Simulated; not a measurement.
Ideal-gas functions of C2H4N2O, SMILES `N=C1OC1N` at 400 K and 1 bar, from a frequency run at PBE0-D4/def2-TZVP.

Molar mass 72.07 g/mol, point group C1 (symmetry number 1), electronic degeneracy 1, moments of inertia 43.014, 117.243, 144.401 u Å². Harmonic wavenumbers (cm⁻¹, unscaled): 193, 289, 441, 503, 520, 590, 668, 861, 932, 1023, 1103, 1207, 1283, 1328, 1454, 1662, 1932, 3209, 3497, 3592, 3698.

Use S(trans) = R[1.5 ln M + 2.5 ln T − 1.1517]; rotational temperatures θ = 24.2544 K / I; S(rot) = R[ln(√π/σ · √(T³/θAθBθC)) + 1.5]; for each mode x = 1.438777 ν̃/T, S = R[x/(eˣ − 1) − ln(1 − e⁻ˣ)] and H = RT x/(eˣ − 1); 1 cm⁻¹ = 0.0119627 kJ/mol; R = 8.31446 J/(mol·K).

Problem. By hand: the entropy, in J/(mol·K).

Solution. Translation 168.3. Rotation: θ = 0.5639, 0.2069, 0.168 K, giving 108.3. Vibration, mode by mode: 11.51, 8.36, 5.30, 4.43, 4.22, 3.46, 2.78, 1.60, 1.31, 1.00, 0.80, 0.59, 0.47, 0.41, 0.28, 0.15, 0.06, 0.00, 0.00, 0.00, 0.00, in all 46.7. Electronic 0.0. Sum 323.3 J/(mol·K).

Problem. By hand: H − E and G − E in kJ/mol, counted from the electronic energy.

Solution. Zero-point energy ½ × 29985 × 0.0119627 = 179.4; thermal vibration 11.7; translation, rotation and pV give 4 RT = 13.3. H − E = 204.4 kJ/mol, and G − E = 204.4 − 400 × 323.3/1000 = 75.1 kJ/mol.

Vibration gives 14 % of the entropy. The sum counts one conformer and one mirror image; others add a mixing term.

Wall times of runs on this molecule (9 atoms): PBE0-D4/def2-TZVP relaxation, 55 s; PBE0-D4/def2-TZVP vibrational analysis, 2.3 min. They ran on 2 threads of Arm Neoverse V1. The hosts were shared, so the times are rough. The program was a development build.
